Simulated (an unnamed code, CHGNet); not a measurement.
Polycrystal shear modulus (GPa) of 25 elemental metals, computed with the machine-learned potential CHGNet 0.3.0 (trained on PBE and PBE+U data) and with PBE in the unnamed code (plane waves, PAW). The set holds measured phases with no doubt noted on the run or the magnetic state but for the caveats below. 5 more of the class have both values but aren't in it, for one of these reasons: built or high-temperature cells, doubts on the run or the magnetic state, unlike cells, values of zero, layered or molecular crystals. Solids without a value at one level (not run, failed, or a magnetic order lost), or held back for tests, aren't counted.

All rows, in order of the shift (worked out from unrounded values):

```
solid       CHGNet 0.3.0   PBE  shift (%)
----------  ------------  ----  ---------
bcc K               2.76  1.18        -57
bcc Rb              1.79  0.88        -51
bcc Li              5.93  5.05      -14.9
fcc Sr              6.01  5.71       -5.0
fcc Ni              75.0  98.6        +32
fcc Pd              30.6  41.6        +36
hcp Tl              3.40  4.74        +40
fcc Cu              31.1  52.4        +69
fcc Pt              30.8  53.6        +74
fcc Ag              14.6  27.9        +91
fcc Ca              4.43  8.54        +93
bcc Ba              2.91  5.76        +98
hcp Mg              9.60  20.1       +110
hcp Lu              13.7  31.9       +133
fcc Rh              57.7   154       +166
hcp Zn              14.9  41.8       +180
fcc Ir              76.8   221       +188
fcc Au              7.39  21.5       +191
hcp Y               7.99  26.5       +231
hcp Zr              9.48  34.4       +263
fcc Al              6.65  24.3       +266
fcc Pb              2.47  10.9       +340
hcp Os              51.2   263       +413
hcp Hf              9.10  56.2       +517
α-phase Ga          4.53  30.1       +564
```

The shift from CHGNet 0.3.0 to PBE has a median of +110 %, and eight in ten lie between -11.0 % and +384 %; PBE is the larger in 21 of 25. Each level is at its own cell, so the shift holds the change of volume too.

The unnamed code's runs of these crystals have no spin polarisation, but for fcc Ni.

Density-functional runs with spin start from parallel moments for fcc Ni.

Spin–orbit coupling is left out, also for the solids with elements from indium on (fcc Pt, hcp Os, bcc Ba, hcp Tl, fcc Ir, hcp Hf, fcc Pb, hcp Lu, fcc Au); its size isn't shown.

Each level is taken at its own relaxed cell. The unnamed code's density-functional and Hartree–Fock values are scalar-relativistic unless marked +SOC, with PAW data made under PBE.

The unnamed code is a quantum-chemistry and plane-wave program.
